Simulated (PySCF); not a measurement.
Gas-phase reaction: 4 C2H4O (ethylene oxide) + 4 H = CH3COOH + 2 C3H8O (1-propanol)

Method: PySCF energies plus ideal-gas RRHO corrections (1 bar). 'Table' is the NASA 1993 thermochemical table (part measured, part estimated). † marks an energy on the PBE0/def2-TZVP geometry and frequencies; other levels use their own. MP2 freezes the core. 6-31G* has spherical d functions here. Open shells (unrestricted): H (multiplicity 2); the rest are closed-shell singlets. B3LYP is the form with VWN-RPA correlation. For this reaction the table lies outside the span of B3LYP, M06-2X, MP2, PBE0, r2SCAN, ωB97M-V, ωB97X-V in their largest bases here; which side is off was not settled. MP2 isn't extrapolated to the basis-set limit. The table's entry may be an old estimate for C2H4O (ethylene oxide), C3H8O (1-propanol) (not checked at source).

```
level               ΔH°(298 K), kJ
------------------  --------------
table                      -1604.1
B3LYP/6-31G*               -1550.4
BLYP/def2-TZVP†                [?]
HF/6-31G*                      [?]
HF/def2-TZVP†              -1396.5
MP2/def2-SVP†              -1551.9
PBE/def2-TZVP†             -1505.0
PBE0/def2-SVP†                 [?]
PBE0/def2-TZVP                 [?]
r2SCAN/def2-TZVP†          -1563.4
ωB97X-V/def2-TZVP†         -1564.2
```

Task: Fill in the missing entries.

Result: 
- BLYP/def2-TZVP†, ΔH°(298 K), kJ: -1525.9
- HF/6-31G*, ΔH°(298 K), kJ: -1380.9
- PBE0/def2-SVP†, ΔH°(298 K), kJ: -1565.8
- PBE0/def2-TZVP, ΔH°(298 K), kJ: -1538.1
